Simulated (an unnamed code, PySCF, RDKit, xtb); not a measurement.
# AlPH3O: a search for the lowest isomer, part 2 of 3

Task: start from the formula AlPH3O (odd number of electrons), draw up candidate structures, narrow them down in stages, and characterise the one that lies lowest at 298.15 K.

xtb, the unnamed code and PySCF; isolated molecules. Earlier steps stand in the parts before.

**6. Relaxing the best candidates**

6 candidates are relaxed at PBE0-D3(BJ)/pcseg-1 (chosen among the lowest in one piece). The first, c371a:

The input, input.yaml:

```yaml
crystal:
  periodic: [false, false, false]
  atoms:
    - {symbol: Al, position_ang: [0.973800, -1.851326, 0.919141]}
    - {symbol: O, position_ang: [0.250853, -1.363069, -0.477140]}
    - {symbol: P, position_ang: [0.026133, -2.030627, 3.137712]}
    - {symbol: H, position_ang: [-0.200231, -1.069473, -1.260038]}
    - {symbol: H, position_ang: [1.296817, -1.707024, 3.623560]}
    - {symbol: H, position_ang: [0.358875, -3.387155, 3.105678]}
basis:
  gaussian:
    orbitals: pcseg-1.json
magnetization:
  spin_polarized: true
  initial_magnetization: 1
relax:
  f_tol: 0.003
hamiltonian:
  xc: pbe0
  dispersion: d3bj
```

The basis set pcseg-1 is read from a file made from the Basis Set Exchange's data (not shown).

Command:

```
$ dft run input.yaml --threads 1 --pin off --max-ram 2610MiB --events-out events.jsonl --progress --plain --runs-dir runs
```

Output:

```text
Warning: RAYON_NUM_THREADS=1 ignored (pool sized by the plan → 1); use --threads N
The last accepted step is kept in runs//last_step.txt (removed where the run ends without a failure and the disk answers)
Functional definition: PBE0
  name "PBE0"
  parameter a = 0.25
  parameter kappa = 0.804
  parameter beta = 0.06672455060314922
  exchange = (1 - a)*pbe_x(kappa = kappa, mu = beta*pi^2/3) + a*exact_x
  correlation = pbe_c(beta = beta)
669 factors; integrals over basis functions are off by at most 2.0e-4 eV
mean field evaluation 1: about -17965.6324 eV, gradient 4.1e1 eV
mean field evaluation 2: about -17939.2645 eV, gradient 8.7e1 eV
mean field evaluation 4: about -17971.7850 eV, gradient 3.5e0 eV
mean field evaluation 8: about -17971.9420 eV, gradient 7.2e-2 eV
mean field evaluation 16: about -17971.9420 eV, gradient 6.9e-5 eV
mean field -17971.94204532 eV, -660.4566883455 hartree, gradient 7.0e-5 eV, S^2 0.755705; 0 other end points of the search recorded, 0 dependent functions left out
the calculation of the forces begins
reference -17971.94207971 eV, -660.4566896096 hartree; 20, 19 occupied and 45, 46 virtual orbitals, 669 factors
relax step   1: F+E_penalty+E_count = -17972.04241048 eV  Δ(F+E_penalty+E_count) = +0.000e0 eV  max|allowed force component| = 8.976e-1 eV/Å  Δτ_max = 0.0000 Å  (29 SCF iters, accepted)
these checks for a lower state are left out or cut short: starts, cluster_reference, orbital_swaps, neighbouring_geometries, increment
669 factors; integrals over basis functions are off by at most 2.0e-4 eV
mean field -17972.01350035 eV, -660.4593142696 hartree, gradient 1.6e-5 eV, S^2 0.755926; 0 other end points of the search recorded, 0 dependent functions left out
the calculation of the forces begins
reference -17972.01353366 eV, -660.4593154936 hartree; 20, 19 occupied and 45, 46 virtual orbitals, 669 factors
relax step   2: F+E_penalty+E_count = -17972.11516460 eV  Δ(F+E_penalty+E_count) = -7.275e-2 eV  max|allowed force component| = 4.970e-1 eV/Å  Δτ_max = 0.1838 Å  (32 SCF iters, accepted)
these checks for a lower state are left out or cut short: starts, cluster_reference, orbital_swaps, neighbouring_geometries, increment
669 factors; integrals over basis functions are off by at most 2.0e-4 eV
mean field evaluation 32: about -17971.9860 eV, gradient 2.4e-5 eV
mean field -17971.98599297 eV, -660.4583033919 hartree, gradient 2.4e-5 eV, S^2 0.755887; 0 other end points of the search recorded, 0 dependent functions left out
the calculation of the forces begins
reference -17971.98602614 eV, -660.4583046110 hartree; 20, 19 occupied and 45, 46 virtual orbitals, 669 factors
relax step   3: F+E_penalty+E_count = -17972.08689129 eV  Δ(F+E_penalty+E_count) = +2.827e-2 eV  max|allowed force component| = 6.682e-1 eV/Å  Δτ_max = 0.1946 Å  (32 SCF iters, rejected (line search))
[... from here on, the SCF cycles and remarks between the steps are left out ...]
relax step   4: F+E_penalty+E_count = -17972.12947554 eV  Δ(F+E_penalty+E_count) = -1.431e-2 eV  max|allowed force component| = 1.638e-1 eV/Å  Δτ_max = 0.0934 Å  (33 SCF iters, accepted)
relax step   5: F+E_penalty+E_count = -17972.13700671 eV  Δ(F+E_penalty+E_count) = -7.531e-3 eV  max|allowed force component| = 7.298e-2 eV/Å  Δτ_max = 0.1000 Å  (33 SCF iters, accepted)
relax step   6: F+E_penalty+E_count = -17972.14749447 eV  Δ(F+E_penalty+E_count) = -1.049e-2 eV  max|allowed force component| = 1.969e-1 eV/Å  Δτ_max = 0.1500 Å  (32 SCF iters, accepted)
relax step   7: F+E_penalty+E_count = -17972.13415700 eV  Δ(F+E_penalty+E_count) = +1.334e-2 eV  max|allowed force component| = 6.670e-1 eV/Å  Δτ_max = 0.1950 Å  (32 SCF iters, rejected (line search))
relax step   8: F+E_penalty+E_count = -17972.15675698 eV  Δ(F+E_penalty+E_count) = -9.263e-3 eV  max|allowed force component| = 8.040e-2 eV/Å  Δτ_max = 0.0975 Å  (33 SCF iters, accepted)
relax step   9: F+E_penalty+E_count = -17972.16250151 eV  Δ(F+E_penalty+E_count) = -5.745e-3 eV  max|allowed force component| = 1.003e-1 eV/Å  Δτ_max = 0.0979 Å  (33 SCF iters, accepted)
relax step  10: F+E_penalty+E_count = -17972.16585742 eV  Δ(F+E_penalty+E_count) = -3.356e-3 eV  max|allowed force component| = 1.215e-1 eV/Å  Δτ_max = 0.1500 Å  (31 SCF iters, accepted)
relax step  11: F+E_penalty+E_count = -17972.16629146 eV  Δ(F+E_penalty+E_count) = -4.340e-4 eV  max|allowed force component| = 1.335e-1 eV/Å  Δτ_max = 0.0309 Å  (34 SCF iters, accepted)
relax step  12: F+E_penalty+E_count = -17972.16754547 eV  Δ(F+E_penalty+E_count) = -1.254e-3 eV  max|allowed force component| = 1.718e-1 eV/Å  Δτ_max = 0.0660 Å  (34 SCF iters, accepted)
relax step  13: F+E_penalty+E_count = -17972.17141074 eV  Δ(F+E_penalty+E_count) = -3.865e-3 eV  max|allowed force component| = 4.633e-2 eV/Å  Δτ_max = 0.0374 Å  (33 SCF iters, accepted)
relax step  14: F+E_penalty+E_count = -17972.17549069 eV  Δ(F+E_penalty+E_count) = -4.080e-3 eV  max|allowed force component| = 3.776e-1 eV/Å  Δτ_max = 0.0673 Å  (33 SCF iters, accepted)
relax step  15: F+E_penalty+E_count = -17972.17502783 eV  Δ(F+E_penalty+E_count) = +4.629e-4 eV  max|allowed force component| = 1.165e0 eV/Å  Δτ_max = 0.0603 Å  (32 SCF iters, rejected (line search))
relax step  16: F+E_penalty+E_count = -17972.18147687 eV  Δ(F+E_penalty+E_count) = -5.986e-3 eV  max|allowed force component| = 3.792e-1 eV/Å  Δτ_max = 0.0293 Å  (33 SCF iters, accepted)
relax step  17: F+E_penalty+E_count = -17972.20623723 eV  Δ(F+E_penalty+E_count) = -2.476e-2 eV  max|allowed force component| = 8.097e-1 eV/Å  Δτ_max = 0.1000 Å  (32 SCF iters, accepted)
relax step  18: F+E_penalty+E_count = -17972.24461459 eV  Δ(F+E_penalty+E_count) = -3.838e-2 eV  max|allowed force component| = 3.757e-1 eV/Å  Δτ_max = 0.1500 Å  (32 SCF iters, accepted)
relax step  19: F+E_penalty+E_count = -17972.25390221 eV  Δ(F+E_penalty+E_count) = -9.288e-3 eV  max|allowed force component| = 1.607e-1 eV/Å  Δτ_max = 0.1300 Å  (32 SCF iters, accepted)
relax step  20: F+E_penalty+E_count = -17972.23545215 eV  Δ(F+E_penalty+E_count) = +1.845e-2 eV  max|allowed force component| = 1.226e0 eV/Å  Δτ_max = 0.1240 Å  (32 SCF iters, rejected (line search))
relax step  21: F+E_penalty+E_count = -17972.26006949 eV  Δ(F+E_penalty+E_count) = -6.167e-3 eV  max|allowed force component| = 5.750e-2 eV/Å  Δτ_max = 0.0598 Å  (32 SCF iters, accepted)
relax step  22: F+E_penalty+E_count = -17972.25987902 eV  Δ(F+E_penalty+E_count) = +1.905e-4 eV  max|allowed force component| = 2.340e-2 eV/Å  Δτ_max = 0.0336 Å  (34 SCF iters, rejected (line search))
relax step  23: F+E_penalty+E_count = -17972.26020063 eV  Δ(F+E_penalty+E_count) = -1.311e-4 eV  max|allowed force component| = 3.308e-2 eV/Å  Δτ_max = 0.0149 Å  (26 SCF iters, accepted)
relax step  24: F+E_penalty+E_count = -17972.26023335 eV  Δ(F+E_penalty+E_count) = -3.272e-5 eV  max|allowed force component| = 5.792e-3 eV/Å  Δτ_max = 0.0063 Å  (26 SCF iters, accepted)
relax step  25: F+E_penalty+E_count = -17972.26022057 eV  Δ(F+E_penalty+E_count) = +1.278e-5 eV  max|allowed force component| = 6.517e-3 eV/Å  Δτ_max = 0.0053 Å  (27 SCF iters, rejected (line search))
these checks for a lower state are left out or cut short: starts, cluster_reference, orbital_swaps, neighbouring_geometries, increment
669 factors; integrals over basis functions are off by at most 4.3e-4 eV
mean field -17972.15737609 eV, -660.4646016056 hartree, gradient 5.8e-5 eV, S^2 0.753842; 0 other end points of the search recorded, 0 dependent functions left out
the calculation of the forces begins
reference -17972.15740926 eV, -660.4646028244 hartree; 20, 19 occupied and 45, 46 virtual orbitals, 669 factors
relax step  26: F+E_penalty+E_count = -17972.26024197 eV  Δ(F+E_penalty+E_count) = -8.625e-6 eV  max|allowed force component| = 7.151e-4 eV/Å  Δτ_max = 0.0015 Å  (22 SCF iters, accepted)
669 factors; integrals over basis functions are off by at most 4.3e-4 eV
mean field evaluation 192: about -17971.6529 eV, gradient 7.8e0 eV
mean field -17972.15737609 eV, -660.4646016056 hartree, gradient 5.8e-5 eV, S^2 0.753842; 1 other end points of the search recorded, 0 dependent functions left out
the calculation of the forces begins
reference -17972.15740926 eV, -660.4646028244 hartree; 20, 19 occupied and 45, 46 virtual orbitals, 669 factors
Total energy: -17972.26027514 eV, -660.4683830759 hartree
Atom 0 at     1.052163    -1.268295     0.983802 Å, force     0.000308    -0.000035    -0.000035 eV/Å
Atom 1 at    -0.077561    -1.600471    -0.267365 Å, force    -0.000093    -0.000163     0.000120 eV/Å
Atom 2 at     0.208451    -1.833756     3.121064 Å, force     0.000308    -0.000331     0.000485 eV/Å
Atom 3 at     0.033198    -1.431167    -1.206783 Å, force    -0.000072     0.000135    -0.000256 eV/Å
Atom 4 at     1.497543    -2.081363     3.682512 Å, force    -0.000715     0.000025    -0.000380 eV/Å
Atom 5 at    -0.007546    -3.193621     2.735683 Å, force     0.000264     0.000369     0.000066 eV/Å
Dipole moment:     0.355661     0.023249    -0.314157 e Å
```

Wall time 89 s (1 thread of Arm Neoverse V2, shared host).

Energy change by step (eV): 0.0000, -0.0728, -0.0445, -0.0871, -0.0946, -0.1051, -0.0917, -0.1143, -0.1201, -0.1234, -0.1239, -0.1251, -0.1290, -0.1331, -0.1326, -0.1391, -0.1638, -0.2022, -0.2115, -0.1930, -0.2177, -0.2175, -0.2178, -0.2178, -0.2178, -0.2178.

After the run. Bond lengths: Al1–O2 1.718 Å, Al1–P3 2.366 Å, O2–H4 0.961 Å, P3–H5 1.428 Å, P3–H6 1.430 Å. Angles: O2–Al1–P3 112.2°, Al1–O2–H4 127.0°, Al1–P3–H5 94.3°, Al1–P3–H6 92.2°, H5–P3–H6 94.4°.

**7. Ranking at PBE0-D3(BJ)/pcseg-1**

```csv
label,spin,r2SCAN-D4/def2-SVP (kcal/mol),"PBE0-D3(BJ)/pcseg-1, relaxed (kcal/mol)",time,note
c371a,doublet,0.0,0.0,89 s,
c272b,doublet,1.8,3.5,95 s,
c680a,doublet,1.2,3.7,54 s,
c799,doublet,10.3,16.0,2.6 min,
c732b,doublet,16.9,21.4,59 s,
c813b,doublet,17.1,21.4,73 s,same minimum as c732b
```

c371a: Bond lengths: Al1–O2 1.718 Å, Al1–P3 2.366 Å, O2–H4 0.961 Å, P3–H5 1.428 Å, P3–H6 1.430 Å. Angles: O2–Al1–P3 112.2°, Al1–O2–H4 127.0°, Al1–P3–H5 94.3°, Al1–P3–H6 92.2°, H5–P3–H6 94.4°.

c272b: Bond lengths: Al1–O2 1.713 Å, Al1–P3 2.332 Å, O2–H4 0.961 Å, P3–H5 1.433 Å, Al1–H6 1.589 Å. Angles: O2–Al1–P3 116.5°, Al1–O2–H4 125.4°, O2–Al1–H6 120.4°, P3–Al1–H6 123.0°, Al1–P3–H5 91.2°.

c680a: Bond lengths: Al1–O2 1.711 Å, Al1–P3 2.331 Å, O2–H4 0.961 Å, Al1–H5 1.591 Å, P3–H6 1.435 Å. Angles: O2–Al1–P3 114.3°, Al1–O2–H4 125.9°, O2–Al1–H5 120.3°, P3–Al1–H5 125.4°, Al1–P3–H6 91.4°.

c799: Bond lengths: Al1–O2 1.718 Å, O2–P3 1.647 Å, P3–H4 1.439 Å, Al1–H5 1.579 Å, Al1–H6 1.583 Å. Angles: Al1–O2–P3 148.3°, O2–Al1–H5 115.8°, O2–Al1–H6 118.5°, O2–P3–H4 97.0°, H5–Al1–H6 125.8°.

**8. Are they minima? Harmonic frequencies**

The lowest few in one piece go on as finalists (c799, c732b drop out). Harmonic vibrations at PBE0-D3(BJ)/pcseg-1 test each finalist and give the zero-point energy and the thermal terms. The first, c371a:

The input, input.yaml:

```yaml
crystal:
  periodic: [false, false, false]
  atoms:
    - {symbol: Al, position_ang: [1.052163, -1.268295, 0.983802]}
    - {symbol: O, position_ang: [-0.077561, -1.600471, -0.267365]}
    - {symbol: P, position_ang: [0.208451, -1.833756, 3.121064]}
    - {symbol: H, position_ang: [0.033198, -1.431167, -1.206783]}
    - {symbol: H, position_ang: [1.497543, -2.081363, 3.682512]}
    - {symbol: H, position_ang: [-0.007546, -3.193621, 2.735683]}
basis:
  gaussian:
    orbitals: pcseg-1.json
total_charge: 0
magnetization:
  spin_polarized: true
  initial_magnetization: 1
hamiltonian:
  xc: {name: PBE0}
  dispersion: d3bj
scf:
  lower_state_search: "off"
phonons: {}
```

The basis set pcseg-1 is read from a file made from the Basis Set Exchange's data (not shown).

Command:

```
$ dft run input.yaml --threads 1 --pin off --max-ram 2610MiB --events-out events.jsonl --progress --plain --runs-dir runs
```

Output (excerpt; [...] marks lines left out):

```text
Warning: RAYON_NUM_THREADS=1 ignored (pool sized by the plan → 1); use --threads N
Functional definition: PBE0
  name "PBE0"
[...]
671 factors; integrals over basis functions are off by at most 3.2e-4 eV
[...]
mean field -17972.15737591 eV, -660.4646015988 hartree, gradient 8.3e-6 eV, S^2 0.753842; 0 other end points of the search recorded, 0 dependent functions left out
[...]
Atom 4 at     1.497543    -2.081363     3.682512 Å, force    -0.000726     0.000037    -0.000382 eV/Å
Atom 5 at    -0.007546    -3.193621     2.735683 Å, force     0.000267     0.000344     0.000058 eV/Å
Dipole moment:     0.355659     0.023250    -0.314154 e Å
Vibrations: 112.51 149.34 333.55 373.37 478.74 516.59 621.98 823.33 1094.18 2414.92 2435.58 3944.74 cm⁻¹, zero-point energy 0.824423 eV
Checks for a lower state left out: stability, starts, cluster_reference, orbital_swaps, neighbouring_geometries, increment
```

It took 65 s on 1 thread of Arm Neoverse V2, shared host.

**9. Zero-point energy and free-energy terms**

At 298.15 K and 1 atm, ideal gas, rigid rotor and harmonic oscillator:

```csv
label,SMILES,spin,point group,lowest mode (cm⁻¹),zero-point (kcal/mol),G − E (kcal/mol)
c371a,[OH][Al][PH2],doublet,C1,113,19.0,0.2
c272b,[OH][AlH][PH],doublet,Cs,77,17.8,-0.7
c680a,[OH][AlH][PH],doublet,Cs,46,17.7,-1.0
```

Chiral structures get −RT ln 2 for their mirror image.

**10. The final energy**

Single points at CCSD(T)/def2-SVP + MP2/def2-TZVPP - MP2/def2-SVP on the refined geometries decide the order.

c371a, CCSD(T)/def2-SVP:

The input, input.yaml:

```yaml
basis:
  gaussian: {orbitals: def2-SVP}
crystal:
  periodic: [false, false, false]
  atoms:
    - {symbol: Al, position_ang: [1.052163, -1.268295, 0.983802]}
    - {symbol: O, position_ang: [-0.077561, -1.600471, -0.267365]}
    - {symbol: P, position_ang: [0.208451, -1.833756, 3.121064]}
    - {symbol: H, position_ang: [0.033198, -1.431167, -1.206783]}
    - {symbol: H, position_ang: [1.497543, -2.081363, 3.682512]}
    - {symbol: H, position_ang: [-0.007546, -3.193621, 2.735683]}
correlation: {method: ccsd_t, frozen_orbitals: {H: 0, Al: 5, P: 5, O: 1}}
scf: {omitted_lower_state_checks: [cluster_reference]}
magnetization: {spin_polarized: true, initial_magnetization: 1}
```

Command:

```
$ dft run input.yaml --threads 1 --pin off --max-ram 2610MiB --events-out events.jsonl --progress --plain --runs-dir runs
```

Output (excerpt; [...] marks lines left out):

```text
Warning: RAYON_NUM_THREADS=1 ignored (pool sized by the plan → 1); use --threads N
Functional definition: HF
  name "HF"
[...]
603 factors; integrals over basis functions are off by at most 1.1e-3 eV
[...]
mean field -17933.73457523 eV, -659.0525897178 hartree, gradient 6.0e-6 eV, S^2 0.760778; 0 other end points of the search recorded, 0 dependent functions left out
11 core orbitals not correlated: weight in the atoms' cores, before any rotation towards them, 1.000 or more for the frozen orbitals, at most 0.000 for the correlated occupied ones
reference -17933.73457523 eV, -659.0525897178 hartree; 9, 8 occupied and 45, 46 virtual orbitals, 603 factors
second order -9.65786573 eV of doubles, -0.00000000 eV of singles
cycle   1  -10.15372125 eV  change   -5.0e-1 eV  update   9.0e-2
[...]
cycle  11  -10.54859182 eV  change   -1.6e-5 eV  update   1.7e-5
perturbative correction -0.27540931 eV, -0.0101211054 hartree
Total energy: -17944.55857636 eV, -659.4503644226 hartree
Checks for a lower state left out: cluster_reference
```

Wall time 4.2 s (1 thread of Arm Neoverse V2, shared host).

**11. c371a at MP2/def2-TZVPP**

The input, input.yaml:

```yaml
crystal:
  periodic: [false, false, false]
  atoms:
    - {symbol: Al, position_ang: [1.052163, -1.268295, 0.983802]}
    - {symbol: O, position_ang: [-0.077561, -1.600471, -0.267365]}
    - {symbol: P, position_ang: [0.208451, -1.833756, 3.121064]}
    - {symbol: H, position_ang: [0.033198, -1.431167, -1.206783]}
    - {symbol: H, position_ang: [1.497543, -2.081363, 3.682512]}
    - {symbol: H, position_ang: [-0.007546, -3.193621, 2.735683]}
basis:
  gaussian:
    orbitals: def2-TZVPP
magnetization:
  spin_polarized: true
  initial_magnetization: 1
correlation:
  method: mp2
  frozen_orbitals: {H: 0, Al: 5, P: 5, O: 1}
```

Command:

```
$ dft run input.yaml --threads 1 --pin off --max-ram 2610MiB --events-out events.jsonl --progress --plain --runs-dir runs
```

Output (excerpt; [...] marks lines left out):

```text
Warning: RAYON_NUM_THREADS=1 ignored (pool sized by the plan → 1); use --threads N
Functional definition: HF
  name "HF"
[...]
935 factors; integrals over basis functions are off by at most 8.5e-4 eV
[...]
mean field -17942.04195199 eV, -659.3578801829 hartree, gradient 1.8e-6 eV, S^2 0.763266; 0 other end points of the search recorded, 0 dependent functions left out
11 core orbitals not correlated: weight in the atoms' cores, before any rotation towards them, 1.000 or more for the frozen orbitals, at most 0.000 for the correlated occupied ones
reference -17942.04195199 eV, -659.3578801829 hartree; 9, 8 occupied and 137, 138 virtual orbitals, 935 factors
second order -12.43082258 eV of doubles, -0.00000000 eV of singles
Total energy: -17954.47277457 eV, -659.8147044868 hartree
```

Wall time 4.5 s (1 thread of Arm Neoverse V2, shared host).

(Part 2 of 3 ends here.)
